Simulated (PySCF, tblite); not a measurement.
# C₂H₃N: changes of charge

Aim: compute the changes of charge of C₂H₃N (`C1=NC1`).

Programs: tblite 0.8.0 and PySCF 2.14.0, with routines of our own; each step states its level. All values are computed. Atoms count from 0.

## Step 1: The starting structure

6 atoms, charge 0, multiplicity 1; geometry from: start built from the parent or by distance geometry.

## Step 2: Geometry optimisation with GFN2-xTB

Job settings and geometry (Å):

```
{"job": {"kind": "relax", "xc": "GFN2-xTB", "basis": "xTB"}, "charge": 0, "multiplicity": 1}
C      0.889000    -0.072100     0.027200
N      0.209300    -0.899000    -0.727900
C     -0.613100     0.019300    -0.039200
H      1.785400     0.357600     0.429400
H     -1.059200     0.870300    -0.587500
H     -1.205100    -0.272100     0.854900
```

Command:

```bash
> OMP_NUM_THREADS=1 python redox_run.py task.json out
```

This one command runs all jobs of the session in turn.

Output:

```text
step      E/eV     max force
  0    -234.58738    3.825
  1    -234.76901    3.341
  2    -234.86210    1.083
  3    -234.88677    0.544
  4    -234.89187    0.175
  5    -234.89306    0.171
  6    -234.89659    0.107
  7    -234.89705    0.068
  8    -234.89741    0.046
  9    -234.89758    0.044
 10    -234.89771    0.041
 11    -234.89778    0.025
 12    -234.89780    0.012
 13    -234.89781    0.006
```

Along the way:

```csv
step,energy from step 0 (eV),largest force (eV/Å)
0,0.0000,3.8247
1,-0.1816,3.3410
2,-0.2747,1.0834
3,-0.2994,0.5443
4,-0.3045,0.1753
5,-0.3057,0.1705
6,-0.3092,0.1073
7,-0.3097,0.0684
8,-0.3100,0.0461
9,-0.3102,0.0442
10,-0.3103,0.0407
11,-0.3104,0.0249
12,-0.3104,0.0120
13,-0.3104,0.0063
```

Distances of close pairs at the start and the end, largest changes first:

```csv
bond,before (Å),after (Å),change (Å)
N1–C2,1.412,1.500,+0.088
C0–N1,1.310,1.249,-0.060
C0–C2,1.506,1.451,-0.056
C2–H5,1.111,1.082,-0.030
C2–H4,1.106,1.082,-0.025
C0–H3,1.072,1.063,-0.010
```

The end geometry stands in the next job.

## Step 3: Harmonic vibrations with GFN2-xTB

Job settings and geometry (Å):

```
{"job": {"kind": "ir", "xc": "GFN2-xTB", "basis": "xTB"}, "charge": 0, "multiplicity": 1}
C      0.837196    -0.050717     0.027078
N      0.278761    -0.896747    -0.703352
C     -0.606983     0.084378     0.005871
H      1.769396     0.304141     0.393513
H     -1.072078     0.854364    -0.594956
H     -1.200047    -0.291438     0.828696
```

Output:

```text
mode    cm-1     km/mol
  1     748.7      3.77
  2     858.5      8.97
  3     923.3      9.32
  4     986.4      0.40
  5     993.6     21.82
  6    1063.3      8.15
  7    1242.1      6.73
  8    1459.4      0.03
  9    1799.0     38.55
 10    3057.6     34.68
 11    3058.6     32.59
 12    3232.8      8.27
ZPE 116.177  H(298)-E 126.969  G(298)-E 53.743 kJ/mol  S 245.60 J/(mol K)
```

Which atoms move in the most intense modes:

```csv
cm⁻¹,km/mol,atoms
858,9.0,"H3 31 %, N1 30 %, C2 22 %, C0 14 %"
923,9.3,"H3 57 %, N1 20 %, C0 11 %, C2 11 %"
994,21.8,"H4 40 %, H5 38 %, C2 17 %"
1063,8.2,"H5 38 %, H4 38 %, C2 19 %"
1799,38.5,"N1 45 %, C0 44 %"
3058,34.7,H4 92 %
3059,32.6,H5 93 %
3233,8.3,H3 90 %
```

## Step 4: Geometry optimisation at PBE0-D3(BJ)/def2-SVP

The job, as its differences from that of step 3:

```diff
@@ -1,2 +1,2 @@
-{"job": {"kind": "ir", "xc": "GFN2-xTB", "basis": "xTB"}, "charge": 0, "multiplicity": 1}
+{"job": {"xc": "PBE0", "basis": "def2-SVP", "d3": "d3bj", "grid": 1, "kind": "geom"}, "charge": 0, "multiplicity": 1}
 C      0.837196    -0.050717     0.027078
```

Output:

```text
step   0  E = -132.42379277  max force = 0.027991
step   1  E = -132.42557749  max force = 0.008326
step   2  E = -132.42566846  max force = 0.000484
step   3  E = -132.42566948  max force = 0.000111
optimisation converged
```

Run time: 5 s. Hardware: 1 thread of AMD EPYC 7R43, shared host.

Along the way:

```csv
step,energy from step 0 (eV),largest force component (eV/Å)
0,0.0000,1.4394
1,-0.0486,0.4281
2,-0.0510,0.0249
3,-0.0511,0.0057
```

Distances of close pairs at the start and the end, largest changes first:

```csv
bond,before (Å),after (Å),change (Å)
C0–H3,1.063,1.093,+0.030
N1–C2,1.500,1.520,+0.019
C2–H5,1.082,1.098,+0.016
C2–H4,1.082,1.098,+0.016
C0–C2,1.451,1.446,-0.005
C0–N1,1.249,1.250,+0.001
```

The end geometry stands in the next job.

```csv
at the end point,value
point group (found at 0.08 Å tolerance),Cs
"rotational constants (GHz, main isotopes)","35.926, 22.659, 15.356"
dipole moment (D),2.11
```

## Step 5: Harmonic vibrations (C2H3N): PBE0-D3(BJ)/def2-SVP

Job settings and geometry (Å):

```
{"job": {"xc": "PBE0", "basis": "def2-SVP", "d3": "d3bj", "grid": 2, "kind": "hessian"}, "charge": 0, "multiplicity": 1}
C      0.826059    -0.009875     0.056925
N      0.334520    -0.877599    -0.697370
C     -0.615945     0.079234     0.002648
H      1.806476     0.317463     0.411544
H     -1.110440     0.831601    -0.625023
H     -1.236409    -0.339165     0.805553
```

Output:

```text
coarse grid: 5096 points
cycle   1  E = -132.3915482940  dE =  3.832e-01  |g| = 2.479e-01  |ddm| = 2.539e+00
cycle   2  E = -132.3574554766  dE =  3.409e-02  |g| = 4.728e-01  |ddm| = 6.475e-01
cycle   3  E = -132.4089409745  dE = -5.149e-02  |g| = 4.171e-02  |ddm| = 3.812e-01
cycle   4  E = -132.4092374743  dE = -2.965e-04  |g| = 2.437e-02  |ddm| = 5.565e-02
cycle   5  E = -132.4093749428  dE = -1.375e-04  |g| = 4.552e-03  |ddm| = 2.432e-02
cycle   6  E = -132.4093794843  dE = -4.542e-06  |g| = 1.463e-03  |ddm| = 6.210e-03
final grid: 49528 points
cycle   7  E = -132.4256723519  dE = -7.664e-06  |g| = 3.791e-03  |ddm| = 1.056e-02
cycle   8  E = -132.4256706503  dE =  1.702e-06  |g| = 4.715e-03  |ddm| = 7.515e-03
cycle   9  E = -132.4256759294  dE = -5.279e-06  |g| = 1.038e-03  |ddm| = 4.273e-03
cycle  10  E = -132.4256761718  dE = -2.424e-07  |g| = 1.912e-04  |ddm| = 8.591e-04
cycle  11  E = -132.4256761792  dE = -7.406e-09  |g| = 5.633e-05  |ddm| = 2.214e-04
cycle  12  E = -132.4256761800  dE = -7.956e-10  |g| = 8.654e-06  |ddm| = 6.378e-05
cycle  13  E = -132.4256761800  dE = -1.640e-11  |g| = 1.062e-06  |ddm| = 8.919e-06
converged SCF energy = -132.4256761800

mode    cm-1
  1     780.7
  2     801.4
  3     998.3
  4    1024.0
  5    1050.4
  6    1118.1
  7    1311.6
  8    1496.5
  9    1809.8
 10    3103.4
 11    3201.2
 12    3246.7
ZPE 119.280  H(298)-E 129.992  G(298)-E 56.824 kJ/mol  S 245.41 J/(mol K)
```

It took 23 s on 1 thread of AMD EPYC 7R43, shared host; peak memory 0.77 GiB.

Zero-point energy 119.28 kJ/mol (xTB gave 116.18).

## Step 6: Single point (C₂H₃N): B3LYP-D3(BJ)/ma-def2-TZVP

Geometry: PBE0-D3(BJ)/def2-SVP.

Job settings and geometry (Å):

```
{"job": {"kind": "sp", "xc": "B3LYP", "basis": "ma-def2-TZVP", "d3": "d3bj", "grid": 2}, "charge": 0, "multiplicity": 1}
C      0.826059    -0.009875     0.056925
N      0.334520    -0.877599    -0.697370
C     -0.615945     0.079234     0.002648
H      1.806476     0.317463     0.411544
H     -1.110440     0.831601    -0.625023
H     -1.236409    -0.339165     0.805553
```

Output:

```text
coarse grid: 5096 points
cycle   1  E = -132.7201888563  dE =  3.819e-01  |g| = 2.793e-01  |ddm| = 1.831e+00
cycle   2  E = -132.6716449428  dE =  4.854e-02  |g| = 5.523e-01  |ddm| = 8.448e-01
cycle   3  E = -132.7405605064  dE = -6.892e-02  |g| = 7.397e-02  |ddm| = 4.842e-01
cycle   4  E = -132.7415158586  dE = -9.554e-04  |g| = 3.556e-02  |ddm| = 6.259e-02
cycle   5  E = -132.7417879340  dE = -2.721e-04  |g| = 7.331e-03  |ddm| = 2.832e-02
cycle   6  E = -132.7417987634  dE = -1.083e-05  |g| = 2.574e-03  |ddm| = 7.646e-03
cycle   7  E = -132.7418003827  dE = -1.619e-06  |g| = 2.263e-04  |ddm| = 2.095e-03
final grid: 49528 points
cycle   8  E = -132.7379779939  dE = -1.658e-05  |g| = 3.735e-03  |ddm| = 3.512e-02
cycle   9  E = -132.7379760643  dE =  1.930e-06  |g| = 4.699e-03  |ddm| = 6.767e-03
cycle  10  E = -132.7379808315  dE = -4.767e-06  |g| = 1.408e-03  |ddm| = 4.188e-03
cycle  11  E = -132.7379812499  dE = -4.184e-07  |g| = 2.220e-04  |ddm| = 9.900e-04
cycle  12  E = -132.7379812593  dE = -9.375e-09  |g| = 6.423e-05  |ddm| = 1.798e-04
converged SCF energy = -132.7379812593
```

It took 2.4 s on 1 thread of AMD EPYC 7R43, shared host; peak memory 0.46 GiB.

## Step 7: Single point (C₂H₃N+ (doublet)): B3LYP-D3(BJ)/ma-def2-TZVP

Geometry: PBE0-D3(BJ)/def2-SVP, that of another charge or spin state.

Job settings and geometry (Å):

```
{"job": {"kind": "sp", "xc": "B3LYP", "basis": "ma-def2-TZVP", "d3": "d3bj", "grid": 2}, "charge": 1, "multiplicity": 2}
C      0.826059    -0.009875     0.056925
N      0.334520    -0.877599    -0.697370
C     -0.615945     0.079234     0.002648
H      1.806476     0.317463     0.411544
H     -1.110440     0.831601    -0.625023
H     -1.236409    -0.339165     0.805553
```

Output:

```text
final grid: 49528 points
cycle   1  E = -132.3475167784  dE =  3.942e-10  |g| = 3.437e-05  |ddm| = 2.589e-05
converged SCF energy = -132.3475167784
```

Wall time 13 s (1 thread of AMD EPYC 7R43, shared host); peak memory 0.46 GiB.

## Step 8: Relaxing the molecule with GFN2-xTB

This step treats C₂H₃N+ (doublet), labelled `C1=[N+]C1` (the label fixes atoms and charge, not where charge and spin sit).

Job settings and geometry (Å):

```
{"job": {"kind": "relax", "xc": "GFN2-xTB", "basis": "xTB"}, "charge": 1, "multiplicity": 2}
C      0.842300    -0.016000     0.051600
N      0.323800    -0.868900    -0.720400
C     -0.598500     0.071600     0.005800
H      1.804000     0.332100     0.390900
H     -1.113700     0.827800    -0.613700
H     -1.247400    -0.340900     0.796800
```

Output:

```text
step      E/eV     max force
  0    -219.35557    2.344
  1    -219.48440    1.873
  2    -219.58008    3.575
  3    -219.71090    1.068
  4    -219.72547    1.386
  5    -219.73930    0.285
  6    -219.74160    0.098
  7    -219.74216    0.083
  8    -219.74249    0.054
  9    -219.74278    0.052
 10    -219.74306    0.055
 11    -219.74322    0.042
 12    -219.74331    0.030
 13    -219.74339    0.038
 14    -219.74346    0.037
 15    -219.74350    0.019
 16    -219.74351    0.007
```

Step by step:

```csv
step,energy from step 0 (eV),largest force (eV/Å)
0,0.0000,2.3440
1,-0.1288,1.8730
2,-0.2245,3.5747
3,-0.3553,1.0676
4,-0.3699,1.3864
5,-0.3837,0.2849
6,-0.3860,0.0978
7,-0.3866,0.0829
8,-0.3869,0.0544
9,-0.3872,0.0516
10,-0.3875,0.0549
11,-0.3877,0.0419
12,-0.3877,0.0305
13,-0.3878,0.0384
14,-0.3879,0.0368
15,-0.3879,0.0186
16,-0.3879,0.0071
```

Distances of close pairs at the start and the end, largest changes first:

```csv
bond,before (Å),after (Å),change (Å)
C0–C2,1.444,1.653,+0.209
N1–C2,1.504,1.413,-0.091
C0–N1,1.262,1.212,-0.050
C2–H4,1.105,1.088,-0.017
C2–H5,1.103,1.088,-0.015
C0–H3,1.078,1.074,-0.004
```

The end geometry stands in the next job.

## Step 9: Harmonic vibrations with GFN2-xTB

Job settings and geometry (Å):

```
{"job": {"kind": "ir", "xc": "GFN2-xTB", "basis": "xTB"}, "charge": 1, "multiplicity": 2}
C      0.957456    -0.059661     0.011033
N      0.272258    -0.802701    -0.657106
C     -0.691895     0.030403    -0.046158
H      1.861267     0.349032     0.422473
H     -1.135577     0.838794    -0.624359
H     -1.253003    -0.350227     0.805244
```

Output:

```text
mode    cm-1     km/mol
  1     459.2      1.45
  2     556.2      1.57
  3     742.5     56.64
  4     749.5     40.78
  5     970.4     59.83
  6    1016.4      2.44
  7    1133.1     12.84
  8    1358.3     22.41
  9    1897.1     14.97
 10    2990.3     49.76
 11    3025.7     46.03
 12    3122.1    184.84
ZPE 107.788  H(298)-E 119.647  G(298)-E 43.124 kJ/mol  S 256.66 J/(mol K)
```

The strongest bands and the atoms that carry them (share of the mass-weighted mode):

```csv
cm⁻¹,km/mol,atoms
742,56.6,"H3 78 %, C0 20 %"
750,40.8,"H3 77 %, C0 20 %"
970,59.8,"H4 39 %, H5 39 %, C2 20 %"
1358,22.4,"H5 45 %, H4 45 %, C2 10 %"
1897,15.0,"N1 46 %, C0 44 %"
2990,49.8,"H4 48 %, H5 47 %"
3026,46.0,"H5 45 %, H4 44 %, C2 11 %"
3122,184.8,"H3 87 %, C0 12 %"
```

## Step 10: Optimising the geometry at PBE0-D3(BJ)/def2-SVP

This step treats C₂H₃N+ (doublet), labelled `C1=[N+]C1` (the label fixes atoms and charge, not where charge and spin sit).

The job, as its differences from that of step 9:

```diff
@@ -1,2 +1,2 @@
-{"job": {"kind": "ir", "xc": "GFN2-xTB", "basis": "xTB"}, "charge": 1, "multiplicity": 2}
+{"job": {"xc": "PBE0", "basis": "def2-SVP", "d3": "d3bj", "grid": 1, "kind": "geom"}, "charge": 1, "multiplicity": 2}
 C      0.957456    -0.059661     0.011033
```

Output:

```text
step   0  E = -132.05692865  max force = 0.015095
step   1  E = -132.05822776  max force = 0.004048
step   2  E = -132.05825783  max force = 0.000346
step   3  E = -132.05825855  max force = 0.000173
optimisation converged
```

Run time: 6.6 s. Hardware: 1 thread of AMD EPYC 7R43, shared host.

Along the way:

```csv
step,energy from step 0 (eV),largest force component (eV/Å)
0,0.0000,0.7762
1,-0.0354,0.2082
2,-0.0362,0.0178
3,-0.0362,0.0089
```

Close pairs (by a distance rule), those that changed most:

```csv
bond,before (Å),after (Å),change (Å)
N1–C2,1.413,1.443,+0.030
C0–H3,1.074,1.099,+0.025
C0–C2,1.653,1.674,+0.021
C2–H4,1.088,1.097,+0.009
C2–H5,1.088,1.097,+0.009
C0–N1,1.212,1.209,-0.003
```

The end geometry stands in the next job.

```csv
at the end point,value
point group (found at 0.08 Å tolerance),Cs
"rotational constants (GHz, main isotopes)","40.431, 19.604, 14.609"
⟨S²⟩,0.755
```

## Step 11: Harmonic vibrations (C2H3N+ (doublet), C1=[N+]C1): PBE0-D3(BJ)/def2-SVP

Job settings and geometry (Å):

```
{"job": {"xc": "PBE0", "basis": "def2-SVP", "d3": "d3bj", "grid": 2, "kind": "hessian"}, "charge": 1, "multiplicity": 2}
C      0.956974    -0.076305     0.001584
N      0.275426    -0.811423    -0.673916
C     -0.712880     0.034303    -0.048978
H      1.863883     0.359244     0.443368
H     -1.122285     0.863365    -0.639415
H     -1.246440    -0.361473     0.823962
```

Output:

```text
coarse grid: 5096 points
cycle   1  E = -132.0035209116  dE =  7.236e-01  |g| = 2.455e-01  |ddm| = 1.776e+00
cycle   2  E = -131.9792661808  dE =  2.425e-02  |g| = 3.690e-01  |ddm| = 5.325e-01
cycle   3  E = -132.0364049202  dE = -5.714e-02  |g| = 1.093e-01  |ddm| = 3.056e-01
cycle   4  E = -132.0416147806  dE = -5.210e-03  |g| = 1.956e-02  |ddm| = 8.707e-02
cycle   5  E = -132.0418189309  dE = -2.042e-04  |g| = 2.636e-03  |ddm| = 1.896e-02
cycle   6  E = -132.0418296820  dE = -1.075e-05  |g| = 1.529e-03  |ddm| = 5.439e-03
cycle   7  E = -132.0418325916  dE = -2.910e-06  |g| = 1.144e-03  |ddm| = 2.899e-03
final grid: 49528 points
cycle   8  E = -132.0582629108  dE = -1.024e-05  |g| = 2.690e-03  |ddm| = 7.654e-03
cycle   9  E = -132.0582632747  dE = -3.639e-07  |g| = 2.811e-03  |ddm| = 4.856e-03
cycle  10  E = -132.0582673523  dE = -4.078e-06  |g| = 4.475e-04  |ddm| = 2.554e-03
cycle  11  E = -132.0582675472  dE = -1.949e-07  |g| = 2.215e-04  |ddm| = 5.825e-04
cycle  12  E = -132.0582676955  dE = -1.483e-07  |g| = 2.219e-04  |ddm| = 6.789e-04
cycle  13  E = -132.0582677662  dE = -7.068e-08  |g| = 1.000e-04  |ddm| = 4.801e-04
cycle  14  E = -132.0582677878  dE = -2.157e-08  |g| = 1.544e-05  |ddm| = 3.800e-04
cycle  15  E = -132.0582677884  dE = -6.017e-10  |g| = 4.868e-06  |ddm| = 5.579e-05
cycle  16  E = -132.0582677884  dE = -5.568e-11  |g| = 1.667e-06  |ddm| = 1.683e-05
converged SCF energy = -132.0582677884

mode    cm-1
  1     541.4
  2     543.7
  3     783.0
  4     834.4
  5    1009.3
  6    1051.7
  7    1111.6
  8    1462.6
  9    1936.4
 10    3138.1
 11    3257.3
 12    3294.6
ZPE 113.430  H(298)-E 125.020  G(298)-E 48.815 kJ/mol  S 255.59 J/(mol K)
```

It took 38 s on 1 thread of AMD EPYC 7R43, shared host; peak memory 0.85 GiB.

Zero-point energy 113.43 kJ/mol (xTB gave 107.79).

## Step 12: Single point (C₂H₃N): B3LYP-D3(BJ)/ma-def2-TZVP

Geometry: PBE0-D3(BJ)/def2-SVP, that of another charge or spin state.

Job settings and geometry (Å):

```
{"job": {"kind": "sp", "xc": "B3LYP", "basis": "ma-def2-TZVP", "d3": "d3bj", "grid": 2}, "charge": 0, "multiplicity": 1}
C      0.956974    -0.076305     0.001584
N      0.275426    -0.811423    -0.673916
C     -0.712880     0.034303    -0.048978
H      1.863883     0.359244     0.443368
H     -1.122285     0.863365    -0.639415
H     -1.246440    -0.361473     0.823962
```

Output:

```text
coarse grid: 5096 points
cycle   1  E = -132.6749568612  dE =  3.834e-01  |g| = 3.465e-01  |ddm| = 1.855e+00
cycle   2  E = -132.5791986114  dE =  9.576e-02  |g| = 7.403e-01  |ddm| = 1.106e+00
cycle   3  E = -132.7068057752  dE = -1.276e-01  |g| = 5.151e-02  |ddm| = 6.425e-01
cycle   4  E = -132.7073104377  dE = -5.047e-04  |g| = 2.463e-02  |ddm| = 6.704e-02
cycle   5  E = -132.7074550460  dE = -1.446e-04  |g| = 5.604e-03  |ddm| = 2.129e-02
cycle   6  E = -132.7074608773  dE = -5.831e-06  |g| = 2.737e-03  |ddm| = 6.072e-03
final grid: 49528 points
cycle   7  E = -132.7038968976  dE = -1.739e-05  |g| = 5.156e-03  |ddm| = 4.289e-02
cycle   8  E = -132.7038874848  dE =  9.413e-06  |g| = 8.079e-03  |ddm| = 1.142e-02
cycle   9  E = -132.7039031570  dE = -1.567e-05  |g| = 6.891e-04  |ddm| = 6.733e-03
cycle  10  E = -132.7039032632  dE = -1.062e-07  |g| = 2.057e-04  |ddm| = 5.954e-04
cycle  11  E = -132.7039032702  dE = -6.987e-09  |g| = 1.219e-04  |ddm| = 2.070e-04
cycle  12  E = -132.7039032734  dE = -3.237e-09  |g| = 2.251e-05  |ddm| = 9.507e-05
converged SCF energy = -132.7039032734
```

Run time: 2.4 s. Hardware: 1 thread of AMD EPYC 7R43, shared host; peak memory 0.46 GiB.

## Step 13: Single point (C2H3N+ (doublet), C1=[N+]C1): B3LYP-D3(BJ)/ma-def2-TZVP

Geometry: PBE0-D3(BJ)/def2-SVP.

Job settings and geometry (Å):

```
{"job": {"kind": "sp", "xc": "B3LYP", "basis": "ma-def2-TZVP", "d3": "d3bj", "grid": 2}, "charge": 1, "multiplicity": 2}
C      0.956974    -0.076305     0.001584
N      0.275426    -0.811423    -0.673916
C     -0.712880     0.034303    -0.048978
H      1.863883     0.359244     0.443368
H     -1.122285     0.863365    -0.639415
H     -1.246440    -0.361473     0.823962
```

Output:

```text
final grid: 49528 points
cycle   1  E = -132.3229157673  dE =  2.853e-03  |g| = 3.263e-01  |ddm| = 4.750e-01
cycle   2  E = -132.2091844004  dE =  1.137e-01  |g| = 5.977e-01  |ddm| = 5.308e-01
cycle   3  E = -132.3628761628  dE = -1.537e-01  |g| = 1.312e-01  |ddm| = 3.929e-01
cycle   4  E = -132.3706817452  dE = -7.806e-03  |g| = 1.219e-02  |ddm| = 7.368e-02
cycle   5  E = -132.3707202137  dE = -3.847e-05  |g| = 8.393e-03  |ddm| = 1.299e-02
cycle   6  E = -132.3707563219  dE = -3.611e-05  |g| = 1.519e-03  |ddm| = 5.935e-03
cycle   7  E = -132.3707580358  dE = -1.714e-06  |g| = 4.684e-04  |ddm| = 1.424e-03
cycle   8  E = -132.3707585269  dE = -4.911e-07  |g| = 1.670e-04  |ddm| = 1.020e-03
cycle   9  E = -132.3707586330  dE = -1.061e-07  |g| = 7.612e-05  |ddm| = 4.653e-04
cycle  10  E = -132.3707586555  dE = -2.259e-08  |g| = 2.402e-05  |ddm| = 2.623e-04
cycle  11  E = -132.3707586572  dE = -1.614e-09  |g| = 8.401e-06  |ddm| = 7.532e-05
converged SCF energy = -132.3707586572
```

Run time: 5.8 s. Hardware: 1 thread of AMD EPYC 7R43, shared host; peak memory 0.46 GiB.

## Step 14: Single point (C2H3N): B3LYP-D3(BJ)/ma-def2-TZVP in acetonitrile

Geometry: PBE0-D3(BJ)/def2-SVP.

Job settings and geometry (Å):

```
{"job": {"kind": "sp", "xc": "B3LYP", "basis": "ma-def2-TZVP", "d3": "d3bj", "grid": 2, "solvent": "acetonitrile"}, "charge": 0, "multiplicity": 1}
C      0.826059    -0.009875     0.056925
N      0.334520    -0.877599    -0.697370
C     -0.615945     0.079234     0.002648
H      1.806476     0.317463     0.411544
H     -1.110440     0.831601    -0.625023
H     -1.236409    -0.339165     0.805553
```

Output:

```text
final grid: 49528 points
cycle   1  E = -132.7438152850  dE = -3.363e-04  |g| = 6.423e-02  |ddm| = 2.726e-01
cycle   2  E = -132.7406343393  dE =  3.181e-03  |g| = 1.389e-01  |ddm| = 1.100e-01
cycle   3  E = -132.7447252132  dE = -4.091e-03  |g| = 2.721e-03  |ddm| = 7.788e-02
cycle   4  E = -132.7447265637  dE = -1.351e-06  |g| = 1.730e-03  |ddm| = 3.817e-03
cycle   5  E = -132.7447272702  dE = -7.065e-07  |g| = 3.625e-04  |ddm| = 1.566e-03
cycle   6  E = -132.7447272979  dE = -2.770e-08  |g| = 1.611e-04  |ddm| = 4.070e-04
cycle   7  E = -132.7447273041  dE = -6.183e-09  |g| = 1.837e-05  |ddm| = 1.159e-04
converged SCF energy = -132.7447273041
```

Run time: 2.5 s. Hardware: 1 thread of AMD EPYC 7R43, shared host; peak memory 0.46 GiB.

## Step 15: Single point (C2H3N+ (doublet), C1=[N+]C1): B3LYP-D3(BJ)/ma-def2-TZVP in acetonitrile

Geometry: PBE0-D3(BJ)/def2-SVP.

Job settings and geometry (Å):

```
{"job": {"kind": "sp", "xc": "B3LYP", "basis": "ma-def2-TZVP", "d3": "d3bj", "grid": 2, "solvent": "acetonitrile"}, "charge": 1, "multiplicity": 2}
C      0.956974    -0.076305     0.001584
N      0.275426    -0.811423    -0.673916
C     -0.712880     0.034303    -0.048978
H      1.863883     0.359244     0.443368
H     -1.122285     0.863365    -0.639415
H     -1.246440    -0.361473     0.823962
```

Output:

```text
final grid: 49528 points
cycle   1  E = -132.4771162182  dE = -1.597e-05  |g| = 3.950e-02  |ddm| = 1.066e-01
cycle   2  E = -132.4745476772  dE =  2.569e-03  |g| = 8.743e-02  |ddm| = 6.187e-02
cycle   3  E = -132.4777935316  dE = -3.246e-03  |g| = 1.820e-03  |ddm| = 4.273e-02
cycle   4  E = -132.4777955743  dE = -2.043e-06  |g| = 9.428e-04  |ddm| = 1.869e-03
cycle   5  E = -132.4777961831  dE = -6.088e-07  |g| = 4.851e-04  |ddm| = 9.743e-04
cycle   6  E = -132.4777964122  dE = -2.292e-07  |g| = 1.979e-04  |ddm| = 6.224e-04
cycle   7  E = -132.4777964625  dE = -5.026e-08  |g| = 7.676e-05  |ddm| = 3.135e-04
cycle   8  E = -132.4777964767  dE = -1.419e-08  |g| = 3.492e-05  |ddm| = 1.620e-04
cycle   9  E = -132.4777964810  dE = -4.340e-09  |g| = 1.060e-05  |ddm| = 1.102e-04
converged SCF energy = -132.4777964810
```

Wall time 5.4 s (1 thread of AMD EPYC 7R43, shared host); peak memory 0.48 GiB.

(Continued in part 2 of 2.)
